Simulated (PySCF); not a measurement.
These are ωB97X-D3(BJ)/def2-TZVP // B3LYP-D3(BJ)/def2-TZVP (PySCF) values and carry that method's errors. Isolated molecules, 0 K electronic values unless said otherwise. 

Reference species (SMILES): `C(=C)=C[CH2]` (neutral, multiplicity 2).

| Item | Value |
|---|---|
| dipole moment | 0.13 D |

Changed species: `[NH2]` (radical fragment; the reference has radical fragment).

**Question.** What does the change do to the dipole moment?

**Answer.** the dipole moment rises by 1.84 D, to 1.97 D.
